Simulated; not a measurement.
in.yaml

```yaml
crystal:
  periodic: [false, false, false]
  atoms:
    - {symbol: Al, position_ang: [0.000000, 0.057687, 0.004988]}
    - {symbol: H, position_ang: [0.000000, 0.226729, -1.546210]}
    - {symbol: H, position_ang: [0.000000, 0.210546, 1.407684]}
    - {symbol: H, position_ang: [0.000000, -1.981485, 0.004988]}
basis:
  gaussian: {orbitals: cc-pVDZ}
total_charge: 1
magnetization: {spin_polarized: false, initial_magnetization: 1}
correlation: {method: bccd_t, electrons: outside_noble_gas}
scf: {lower_state_search: full}
output: {forces: true}
```

```sh
$ dft run in.yaml --threads 1 --pin off --events-out ev --progress --plain --max-ram 2393MiB
```

The program prints:

```
308 factors; integrals over basis functions are off by at most 1.6e-3 eV
mean field evaluation 1: about -6618.8922 eV, gradient 8.3e0 eV
mean field evaluation 2: about -6618.8930 eV, gradient 8.3e0 eV
mean field evaluation 4: about -6619.8135 eV, gradient 5.6e-1 eV
mean field evaluation 8: about -6619.8157 eV, gradient 4.2e-4 eV
mean field evaluation 16: about -6600.4207 eV, gradient 2.6e1 eV
mean field evaluation 32: about -6619.8123 eV, gradient 4.2e-1 eV
mean field -6619.81572882 eV, -243.2737409619 hartree, gradient 1.7e-6 eV, S^2 0.750000; 3 other end points of the search recorded, 0 dependent functions left out
5 core orbitals not correlated: weight in the atoms' cores, before any rotation towards them, 1.000 or more for the frozen orbitals, at most 0.000 for the correlated occupied ones
reference -6619.81572882 eV, -243.2737409619 hartree; 3, 2 occupied and 25, 26 virtual orbitals, 308 factors
second order -1.43068212 eV of doubles, -0.00835139 eV of singles
cycle   1  -1.78530071 eV  change   -3.5e-1 eV  update   4.7e-2
cycle   2  -1.93242907 eV  change   -1.5e-1 eV  update   1.9e-2
cycle   3  -1.93684810 eV  change   -4.4e-3 eV  update   7.5e-3
cycle   4  -1.93732955 eV  change   -4.8e-4 eV  update   2.9e-3
cycle   5  -1.93719107 eV  change    1.4e-4 eV  update   1.3e-3
cycle   6  -1.93727787 eV  change   -8.7e-5 eV  update   5.0e-4
cycle   7  -1.93751601 eV  change   -2.4e-4 eV  update   2.2e-4
cycle   8  -1.93745801 eV  change    5.8e-5 eV  update   1.0e-4
cycle   9  -1.93743374 eV  change    2.4e-5 eV  update   5.5e-5
cycle  10  -1.93745181 eV  change   -1.8e-5 eV  update   2.5e-5
cycle  11  -1.93745584 eV  change   -4.0e-6 eV  update   8.6e-6
cycle  12  -1.93745117 eV  change    4.7e-6 eV  update   2.8e-6
perturbative correction -0.02017989 eV, -0.0007415973 hartree
the calculation of the forces begins
Total energy: -6621.77335988 eV, -243.3456825763 hartree
Atom 0 at     0.000000     0.057687     0.004988 Å, force    -0.000000    -0.161986    -2.935507 eV/Å
Atom 1 at     0.000000     0.226729    -1.546210 Å, force     0.000000    -0.021127    -0.003589 eV/Å
Atom 2 at     0.000000     0.210546     1.407684 Å, force     0.000000     0.331169     2.961286 eV/Å
Atom 3 at     0.000000    -1.981485     0.004988 Å, force     0.000000    -0.148056    -0.022191 eV/Å
Dipole moment:    -0.000000    -0.186697     0.006039 e Å
```

Forces (eV/Å):
```
Al   0.000 -0.162 -2.936
H    0.000 -0.021 -0.004
H    0.000  0.331  2.961
H    0.000 -0.148 -0.022
```

Ran on 1 thread of Arm Neoverse V1, shared host: 1.2 s wall, 0.15 GiB peak host memory.
